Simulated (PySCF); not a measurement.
How the method moves the adiabatic energies of losing or gaining an electron of cyclopentadiene

Structure: `C1=CCC=C1` (C5H6).

All levels share the PBE0-D3(BJ)/ma-def2-SVP structures and the GFN2-xTB thermal terms; only the single-point energies (PySCF) change. Values are adiabatic energies of losing or gaining an electron (0 K, eV).

Measured (NIST Chemistry WebBook): adiabatic ionisation energy 8.57 eV.

```jsonl
{"level": "PBE0-D3(BJ)/6-31G", "ionisation energy to the radical cation": "8.00", "time": "8.9 s"}
{"level": "M06-L/ma-def2-TZVP (grid 3)", "ionisation energy to the radical cation": "8.05", "time": "6.5 min"}
{"level": "PBE0-D3(BJ)/ma-def2-TZVP", "ionisation energy to the radical cation": "8.14", "time": "–"}
{"level": "PBE0-D3(BJ)/aug-pcseg-1", "ionisation energy to the radical cation": "8.16", "time": "2.8 min"}
```

Times are wall times for all single points of a level on 1 thread of Arm Neoverse V2, a shared host; the dash marks the run that also made the structures. M06-L ran on a slower path of this set-up, which computes the density-fitting integrals anew in every SCF cycle while the other levels store them. So the times needn't show the usual order of cost, and those levels read slower than they are.

The spread: 0.16 eV, from 8.00 to 8.16.
